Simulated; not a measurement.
# SiCl₂: an energy map over angle Cl1–Si2–Cl3 and change of the bonds Si2–Cl1, Si2–Cl3, all alike

How does the energy of Cl₂Si, SMILES Cl[Si]Cl change over two coordinates at once? A grid of runs gives the map.

Computed with an electronic-structure code. Level: RKS BHLYP-D4/def2-TZVP.

**1. The starting structure**

SMILES `Cl[Si]Cl`, 3 atoms, charge 0, spin multiplicity 1.

Atoms are counted from 1 here; the program's logs count them from 0.

Bond lengths: Cl1–Si2 2.110 Å, Si2–Cl3 2.110 Å. Angles: Cl1–Si2–Cl3 101.8°.

As a file:

```
Cl    0.2962    1.6347    0.3427
Si   -0.7784   -0.0106   -0.4265
Cl    0.4822   -1.6242    0.0838
```

**2. Geometry optimisation**

The input, input.yaml:

```yaml
crystal:
  periodic: [false, false, false]
  atoms:
    - { symbol: Cl, position_ang: [0.296151, 1.634703, 0.342721] }
    - { symbol: Si, position_ang: [-0.778351, -0.01055, -0.426544] }
    - { symbol: Cl, position_ang: [0.482199, -1.624153, 0.083823] }
basis:
  gaussian: { orbitals: def2-TZVP }
hamiltonian:
  xc: { name: BHLYP }
  dispersion: d4
output:
  forces: true
relax:
  f_tol: 0.003
  max_steps: 120
```

Launch:

```sh
$ dft run input.yaml --threads 1 --pin off --max-ram 2560MiB --backend cpu --events-out ev --progress --plain --runs-dir out
```

The program printed, shortened:

```text
Warning: RAYON_NUM_THREADS=1 ignored (pool sized by the plan → 1); use --threads N
[...]
Functional definition: BHLYP
[...]
856 factors; their error is unknown
[...]
mean field -32925.65246791 eV, -1209.9954103870 hartree, gradient 1.1e-5 eV, S^2 0.000000; 0 other end points of the search recorded, 0 dependent functions left out
[...]
reference -32925.65261717 eV, -1209.9954158720 hartree; 24, 24 occupied and 87, 87 virtual orbitals, 856 factors
relax step   1: F+E_penalty+E_count = -32925.79867874 eV  Δ(F+E_penalty+E_count) = +0.000e0 eV  max|allowed force component| = 5.843e-1 eV/Å  Δτ_max = 0.0000 Å  (27 SCF iters, accepted)
[...]
relax step   3: F+E_penalty+E_count = -32925.82103112 eV  Δ(F+E_penalty+E_count) = -1.806e-3 eV  max|allowed force component| = 1.483e-2 eV/Å  Δτ_max = 0.0135 Å  (29 SCF iters, accepted)
[...]
relax step   4: F+E_penalty+E_count = -32925.82104020 eV  Δ(F+E_penalty+E_count) = -9.084e-6 eV  max|allowed force component| = 3.735e-4 eV/Å  Δτ_max = 0.0008 Å  (30 SCF iters, accepted)
856 factors; their error is unknown
mean field -32925.67355362 eV, -1209.9961852723 hartree, gradient 8.3e-5 eV, S^2 0.000000; 1 other end points of the search recorded, 0 dependent functions left out
[...]
reference -32925.67370201 eV, -1209.9961907258 hartree; 24, 24 occupied and 87, 87 virtual orbitals, 856 factors
Total energy: -32925.82118860 eV, -1210.0016107577 hartree
Atom 0 at     0.293368     1.601087     0.337481 Å, force    -0.000166    -0.000363    -0.000131 eV/Å
Atom 1 at    -0.768954    -0.010423    -0.421394 Å, force     0.000373     0.000005     0.000205 eV/Å
Atom 2 at     0.475585    -1.590664     0.083914 Å, force    -0.000207     0.000358    -0.000074 eV/Å
Dipole moment:    -0.189646    -0.002570    -0.103928 e Å
```

Run time: 12 s. Hardware: 1 thread of Arm Neoverse V2, shared host; peak memory 0.19 GiB.

Step by step:

```csv
step,energy from step 1 (eV),largest force component (eV/Å)
1,0.0000,0.5843
2,-0.0205,0.1945
3,-0.0224,0.0148
4,-0.0224,0.0004
```

Bonds that changed most:

```csv
bond,before (Å),after (Å),change (Å)
Si2–Cl3,2.110,2.074,-0.036
Cl1–Si2,2.110,2.074,-0.036
```

**3. Plan of the scan**

First coordinate, angle Cl1–Si2–Cl3: 15 values from 56.3 to 146.3 °. Second coordinate, change of the bonds Si2–Cl1, Si2–Cl3, all alike: 15 values from −0.228 to 0.353 Å.

Nothing else is relaxed (all other coordinates rigid). Energies count from the relaxed molecule at the same level. Points are written as (first, second).

Below, 3 of the grid's runs; all are launched alike.

**4. Point (127.0°, 0.021 Å)**

The input, input.yaml:

```yaml
crystal:
  periodic: [false, false, false]
  atoms:
    - { symbol: Cl, position_ang: [-0.05564, 1.866567, 0.176118] }
    - { symbol: Si, position_ang: [-0.768954, -0.010423, -0.421394] }
    - { symbol: Cl, position_ang: [0.157407, -1.865188, -0.120349] }
basis:
  gaussian: { orbitals: def2-TZVP }
hamiltonian:
  xc: { name: BHLYP }
  dispersion: d4
output:
  forces: true
```

Launch:

```sh
$ dft run input.yaml --threads 1 --pin off --max-ram 2560MiB --backend cpu --events-out ev --progress --plain --runs-dir out
```

The program printed, shortened:

```text
Warning: RAYON_NUM_THREADS=1 ignored (pool sized by the plan → 1); use --threads N
[...]
[... 1 set-up line as earlier in the session ...]
[...]
856 factors; their error is unknown
[...]
mean field -32925.16953178 eV, -1209.9776628114 hartree, gradient 2.1e-5 eV, S^2 0.000000; 0 other end points of the search recorded, 0 dependent functions left out
[...]
reference -32925.16968564 eV, -1209.9776684656 hartree; 24, 24 occupied and 87, 87 virtual orbitals, 856 factors
Total energy: -32925.30654834 eV, -1209.9826980772 hartree
Atom 0 at    -0.055640     1.866567     0.176118 Å, force     0.713002    -0.502644     0.334048 eV/Å
Atom 1 at    -0.768954    -0.010423    -0.421394 Å, force    -1.367554    -0.018536    -0.749432 eV/Å
Atom 2 at     0.157407    -1.865188    -0.120349 Å, force     0.654552     0.521180     0.415385 eV/Å
Dipole moment:    -0.056991    -0.000772    -0.031232 e Å
```

Wall time 2.3 s (1 thread of Arm Neoverse V2, shared host); peak memory 0.19 GiB.

That is 50 kJ/mol from the zero.

**5. The run at (120.6°, 0.021 Å)**

The input, input.yaml:

```yaml
crystal:
  periodic: [false, false, false]
  atoms:
    - { symbol: Cl, position_ang: [0.038416, 1.812678, 0.221558] }
    - { symbol: Si, position_ang: [-0.768954, -0.010423, -0.421394] }
    - { symbol: Cl, position_ang: [0.245168, -1.808834, -0.066151] }
basis:
  gaussian: { orbitals: def2-TZVP }
hamiltonian:
  xc: { name: BHLYP }
  dispersion: d4
output:
  forces: true
```

Launch:

```sh
$ dft run input.yaml --threads 1 --pin off --max-ram 2560MiB --backend cpu --events-out ev --progress --plain --runs-dir out
```

The program printed, shortened:

```text
Warning: RAYON_NUM_THREADS=1 ignored (pool sized by the plan → 1); use --threads N
[...]
[... 1 set-up line as earlier in the session ...]
[...]
856 factors; their error is unknown
[...]
mean field -32925.36744544 eV, -1209.9849360043 hartree, gradient 1.3e-5 eV, S^2 0.000000; 0 other end points of the search recorded, 0 dependent functions left out
[...]
reference -32925.36759878 eV, -1209.9849416396 hartree; 24, 24 occupied and 87, 87 virtual orbitals, 856 factors
Total energy: -32925.50676343 eV, -1209.9900558460 hartree
Atom 0 at     0.038416     1.812678     0.221558 Å, force     0.511643    -0.588646     0.214487 eV/Å
Atom 1 at    -0.768954    -0.010423    -0.421394 Å, force    -0.955335    -0.012948    -0.523533 eV/Å
Atom 2 at     0.245168    -1.808834    -0.066151 Å, force     0.443692     0.601595     0.309045 eV/Å
Dipole moment:    -0.092667    -0.001256    -0.050782 e Å
```

It took 2.3 s on 1 thread of Arm Neoverse V2, shared host; peak memory 0.19 GiB.

On the map this point reads 30 kJ/mol.

**6. The run at (101.3°, 0.021 Å)**

The input, input.yaml:

```yaml
crystal:
  periodic: [false, false, false]
  atoms:
    - { symbol: Cl, position_ang: [0.304061, 1.61746, 0.345136] }
    - { symbol: Si, position_ang: [-0.768954, -0.010423, -0.421394] }
    - { symbol: Cl, position_ang: [0.48813, -1.606722, 0.088993] }
basis:
  gaussian: { orbitals: def2-TZVP }
hamiltonian:
  xc: { name: BHLYP }
  dispersion: d4
output:
  forces: true
```

Launch:

```sh
$ dft run input.yaml --threads 1 --pin off --max-ram 2560MiB --backend cpu --events-out ev --progress --plain --runs-dir out
```

The program printed, shortened:

```text
Warning: RAYON_NUM_THREADS=1 ignored (pool sized by the plan → 1); use --threads N
[...]
[... 1 set-up line as earlier in the session ...]
[...]
856 factors; their error is unknown
[...]
mean field -32925.66671926 eV, -1209.9959341142 hartree, gradient 9.9e-6 eV, S^2 0.000000; 0 other end points of the search recorded, 0 dependent functions left out
[...]
reference -32925.66686811 eV, -1209.9959395844 hartree; 24, 24 occupied and 87, 87 virtual orbitals, 856 factors
Total energy: -32925.81373483 eV, -1210.0013368368 hartree
Atom 0 at     0.304061     1.617460     0.345136 Å, force    -0.168615    -0.280077    -0.123139 eV/Å
Atom 1 at    -0.768954    -0.010423    -0.421394 Å, force     0.368924     0.005000     0.202174 eV/Å
Atom 2 at     0.488130    -1.606722     0.088993 Å, force    -0.200309     0.275077    -0.079035 eV/Å
Dipole moment:    -0.218330    -0.002959    -0.119647 e Å
```

It took 2.3 s on 1 thread of Arm Neoverse V2, shared host; peak memory 0.19 GiB.

Energy on the map's scale: 0.7 kJ/mol.

**7. All points together**

225 points were computed. Energies in kJ/mol, from the relaxed molecule at the same level:

```tsv
change of the bonds Si2–Cl1, Si2–Cl3, all alike (Å) ↓, angle Cl1–Si2–Cl3 (°) →	56.3	62.7	69.1	75.6	82.0	88.4	94.8	101.3	107.7	114.1	120.6	127.0	133.4	139.8	146.3
0.353	463	309	226	179	153	138	131	130	133	139	148	159	171	184	198
0.311	470	303	211	160	131	115	108	106	109	116	126	137	151	166	180
0.270	481	299	199	143	111	94	86	84	88	95	105	118	133	148	165
0.228	498	300	190	128	93	74	65	64	67	75	86	100	116	133	150
0.187	520	305	184	116	77	57	47	45	49	57	69	84	101	120	139
0.145	548	315	182	107	65	42	31	29	33	42	55	71	89	109	129
0.104	582	331	186	103	56	30	18	16	20	29	43	60	80	101	123
0.062	624	355	195	104	51	23	9	6	10	20	35	53	74	97	121
0.021	674	386	212	111	52	20	5	1	5	15	30	50	72	97	123
−0.021	733	427	237	125	60	24	6	1	4	15	31	51	75	102	130
−0.062	802	479	270	147	75	34	14	7	10	21	37	59	84	112	142
−0.104	883	544	316	180	99	53	30	21	24	34	51	73	100	130	162
−0.145	975	622	374	223	134	82	55	44	45	56	73	96	124	155	189
−0.187	1084	719	449	282	182	123	92	79	78	88	105	129	158	190	226
−0.228	1205	832	539	356	244	178	141	125	123	132	149	173	202	236	274
```

On the same grid, dipole moment (D):

```
change of the bonds Si2–Cl1, Si2–Cl3, all alike (Å) ↓, angle Cl1–Si2–Cl3 (°) →  56.3  62.7  69.1  75.6  82.0  88.4  94.8  101.3  107.7  114.1  120.6  127.0  133.4  139.8  146.3
                                                                         0.353  5.57  5.30  5.04  4.77  4.49  4.21  3.92   3.63   3.34   3.04   2.75   2.45   2.16   1.86   1.57
                                                                         0.311  5.29  5.01  4.74  4.46  4.19  3.91  3.62   3.34   3.05   2.77   2.48   2.20   1.93   1.65   1.39
                                                                         0.270  5.02  4.72  4.44  4.16  3.89  3.61  3.33   3.05   2.77   2.49   2.22   1.95   1.70   1.44   1.20
                                                                         0.228  4.74  4.42  4.13  3.85  3.57  3.29  3.02   2.74   2.47   2.20   1.94   1.69   1.45   1.22   1.00
                                                                         0.187  4.36  4.13  3.83  3.54  3.26  2.99  2.71   2.44   2.17   1.92   1.67   1.43   1.20   0.99   0.80
                                                                         0.145  3.79  3.82  3.52  3.23  2.94  2.67  2.39   2.13   1.87   1.62   1.38   1.15   0.94   0.75   0.58
                                                                         0.104  3.22  3.53  3.21  2.92  2.63  2.35  2.08   1.82   1.57   1.32   1.09   0.88   0.68   0.51   0.36
                                                                         0.062  2.61  3.22  2.90  2.60  2.31  2.03  1.76   1.50   1.26   1.02   0.80   0.59   0.41   0.25   0.12
                                                                         0.021  1.99  2.92  2.59  2.29  2.00  1.72  1.45   1.20   0.95   0.72   0.51   0.31   0.14   0.01   0.12
                                                                        −0.021  1.34  2.62  2.28  1.98  1.68  1.40  1.14   0.88   0.64   0.42   0.21   0.02   0.14   0.27   0.37
                                                                        −0.062  0.68  2.32  1.98  1.67  1.38  1.10  0.83   0.58   0.34   0.12   0.08   0.26   0.42   0.54   0.62
                                                                        −0.104  0.02  2.02  1.68  1.36  1.07  0.79  0.52   0.27   0.04   0.18   0.37   0.55   0.70   0.82   0.88
                                                                        −0.145  0.72  1.73  1.39  1.07  0.77  0.49  0.23   0.02   0.25   0.46   0.65   0.82   0.97   1.08   1.14
                                                                        −0.187  1.46  1.43  1.09  0.78  0.48  0.20  0.07   0.31   0.54   0.74   0.93   1.10   1.24   1.35   1.41
                                                                        −0.228  2.19  1.13  0.81  0.50  0.20  0.08  0.34   0.59   0.81   1.01   1.19   1.36   1.49   1.60   1.65
```

The largest force on an atom (eV/Å) at each point:

| change of the bonds Si2–Cl1, Si2–Cl3, all alike (Å) ↓, angle Cl1–Si2–Cl3 (°) → | 56.3 | 62.7 | 69.1 | 75.6 | 82.0 | 88.4 | 94.8 | 101.3 | 107.7 | 114.1 | 120.6 | 127.0 | 133.4 | 139.8 | 146.3 |
| --- | --- | --- | --- | --- | --- | --- | --- | --- | --- | --- | --- | --- | --- | --- | --- |
| 0.353 | 7.9 | 6.1 | 5.9 | 5.6 | 5.2 | 4.8 | 4.3 | 3.7 | 3.2 | 2.9 | 2.8 | 2.7 | 2.6 | 2.5 | 2.3 |
| 0.311 | 8.7 | 6.0 | 5.7 | 5.4 | 5.0 | 4.6 | 4.1 | 3.6 | 3.0 | 2.8 | 2.7 | 2.6 | 2.5 | 2.3 | 2.2 |
| 0.270 | 9.7 | 5.8 | 5.5 | 5.2 | 4.8 | 4.4 | 3.9 | 3.3 | 2.8 | 2.6 | 2.5 | 2.4 | 2.3 | 2.1 | 2.0 |
| 0.228 | 10.8 | 5.8 | 5.3 | 4.9 | 4.5 | 4.1 | 3.6 | 3.0 | 2.5 | 2.4 | 2.3 | 2.2 | 2.1 | 1.9 | 1.8 |
| 0.187 | 11.8 | 6.6 | 4.9 | 4.6 | 4.2 | 3.7 | 3.2 | 2.7 | 2.2 | 2.1 | 2.1 | 2.0 | 1.8 | 1.7 | 1.5 |
| 0.145 | 12.6 | 7.4 | 4.5 | 4.1 | 3.7 | 3.3 | 2.8 | 2.3 | 1.9 | 1.8 | 1.8 | 1.7 | 1.6 | 1.4 | 1.3 |
| 0.104 | 13.4 | 8.4 | 4.7 | 3.6 | 3.2 | 2.8 | 2.3 | 1.8 | 1.5 | 1.5 | 1.4 | 1.4 | 1.3 | 1.2 | 1.5 |
| 0.062 | 14.3 | 9.6 | 5.4 | 3.0 | 2.5 | 2.1 | 1.6 | 1.1 | 1.0 | 1.0 | 1.1 | 1.1 | 1.4 | 1.7 | 2.0 |
| 0.021 | 15.3 | 10.9 | 6.3 | 3.6 | 2.0 | 1.3 | 0.9 | 0.4 | 0.5 | 0.7 | 1.1 | 1.6 | 2.0 | 2.3 | 2.5 |
| −0.021 | 16.3 | 12.5 | 7.5 | 4.4 | 2.6 | 1.4 | 0.7 | 0.5 | 0.9 | 1.4 | 1.9 | 2.3 | 2.7 | 3.0 | 3.1 |
| −0.062 | 17.4 | 14.2 | 8.8 | 5.5 | 3.4 | 2.2 | 1.5 | 1.5 | 1.9 | 2.3 | 2.7 | 3.1 | 3.5 | 3.7 | 3.8 |
| −0.104 | 18.7 | 16.3 | 10.4 | 6.8 | 4.6 | 3.3 | 2.6 | 2.7 | 3.1 | 3.4 | 3.8 | 4.1 | 4.4 | 4.6 | 4.6 |
| −0.145 | 20.0 | 18.5 | 12.3 | 8.4 | 6.0 | 4.7 | 3.9 | 4.2 | 4.4 | 4.7 | 5.0 | 5.2 | 5.4 | 5.5 | 5.5 |
| −0.187 | 21.4 | 21.1 | 14.5 | 10.4 | 7.8 | 6.3 | 5.8 | 5.9 | 6.1 | 6.3 | 6.4 | 6.6 | 6.6 | 6.6 | 6.5 |
| −0.228 | 23.0 | 24.1 | 17.1 | 12.6 | 9.9 | 8.2 | 7.9 | 8.0 | 8.0 | 8.1 | 8.1 | 8.1 | 8.0 | 7.9 | 7.6 |

**8. What came out**

| quantity | value |
| --- | --- |
| lowest point | (101.3°, 0.021 Å), 0.7 kJ/mol |
| highest computed point | (56.3°, −0.228 Å), 1205 kJ/mol above the lowest |
| dipole moment (D) | 0.01 at (139.8°, 0.021 Å) to 5.57 at (56.3°, 0.353 Å); 1.20 at the lowest point |
| largest force on an atom (eV/Å) | 0.4 at (101.3°, 0.021 Å) to 24.1 at (62.7°, −0.228 Å); 0.4 at the lowest point |
| time for the whole task | 10 min on 1 thread, shared host |

**Reading.** The lowest computed point is at (101.3°, 0.021 Å), 0.7 kJ/mol from the relaxed molecule at the same level. The grid is coarse, so the true minimum lies between grid points and may sit elsewhere than the lowest one. It is the only kind of minimum in the scanned range. The highest computed point, (56.3°, −0.228 Å), lies 1205 kJ/mol above the lowest. Round the minimum the two coordinates are nearly uncoupled. Between some neighbouring points the energy changes steeply; a change of electronic state there was not ruled out.
